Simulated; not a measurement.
Born–Oppenheimer molecular dynamics of Cl2Mg (3 atoms, charge 0, multiplicity 1). It starts from a relaxed structure.

Level of theory: UKS r2SCAN-D4/6-31G*.

| Item | Value |
| --- | --- |
| ensemble | NVE (Milne-controlled integrator) |
| time step | 2 fs |
| steps asked | 257 |
| starting velocities drawn for | 1500 K |
| seed | 524326 |

Frames 2 fs apart, positions in Å.

Velocities at 220.0 fs (Å/ps):

```
Cl -1.22 -2.41 -0.73
Mg 3.54 3.33 1.49
Cl -1.21 0.13 -0.30
```

```xyz
3
Properties=species:S:1:pos:R:3 time_fs=220.0 energy_less_start_eV=0.144 T=385
Cl 0.349 1.984 0.429
Mg 0.277 -0.102 0.056
Cl -0.548 -1.972 -0.479
3
Properties=species:S:1:pos:R:3 time_fs=222.0 energy_less_start_eV=0.149 T=351
Cl 0.347 1.980 0.428
Mg 0.284 -0.095 0.059
Cl -0.551 -1.973 -0.479
3
Properties=species:S:1:pos:R:3 time_fs=224.0 energy_less_start_eV=0.154 T=307
Cl 0.345 1.977 0.427
Mg 0.292 -0.089 0.061
Cl -0.553 -1.974 -0.480
3
Properties=species:S:1:pos:R:3 time_fs=226.0 energy_less_start_eV=0.160 T=265
Cl 0.343 1.975 0.426
Mg 0.299 -0.084 0.064
Cl -0.556 -1.976 -0.481
3
Properties=species:S:1:pos:R:3 time_fs=228.0 energy_less_start_eV=0.163 T=237
Cl 0.341 1.976 0.425
Mg 0.306 -0.080 0.067
Cl -0.560 -1.979 -0.483
3
Properties=species:S:1:pos:R:3 time_fs=230.0 energy_less_start_eV=0.163 T=237
Cl 0.340 1.978 0.425
Mg 0.312 -0.078 0.069
Cl -0.563 -1.982 -0.484
3
Properties=species:S:1:pos:R:3 time_fs=232.0 energy_less_start_eV=0.159 T=272
Cl 0.339 1.981 0.426
Mg 0.319 -0.078 0.070
Cl -0.566 -1.986 -0.486
3
Properties=species:S:1:pos:R:3 time_fs=234.0 energy_less_start_eV=0.150 T=341
Cl 0.338 1.987 0.426
Mg 0.325 -0.080 0.072
Cl -0.569 -1.990 -0.487
3
Properties=species:S:1:pos:R:3 time_fs=236.0 energy_less_start_eV=0.138 T=434
Cl 0.337 1.994 0.427
Mg 0.330 -0.083 0.072
Cl -0.572 -1.995 -0.489
3
Properties=species:S:1:pos:R:3 time_fs=238.0 energy_less_start_eV=0.125 T=535
Cl 0.336 2.002 0.429
Mg 0.335 -0.089 0.073
Cl -0.575 -1.999 -0.490
3
Properties=species:S:1:pos:R:3 time_fs=240.0 energy_less_start_eV=0.113 T=628
Cl 0.336 2.011 0.430
Mg 0.339 -0.096 0.073
Cl -0.577 -2.004 -0.492
3
Properties=species:S:1:pos:R:3 time_fs=242.0 energy_less_start_eV=0.104 T=697
Cl 0.336 2.021 0.432
Mg 0.343 -0.104 0.072
Cl -0.580 -2.009 -0.493
```

Of the whole run (514 fs, mean temperature of the second half 802 K): The conserved energy stayed within 0.0067 meV per atom of its start (net change 0.00033 meV per atom), so the integration is sound. The temperature averaged 0.53 of the 1500 K drawn at the start: a run that starts near a minimum puts about half its kinetic energy into the potential. A run of 0.51 ps of so small a system gives no equilibrium averages.

Time of the run: 22 min on 1 CPU thread of a shared host.
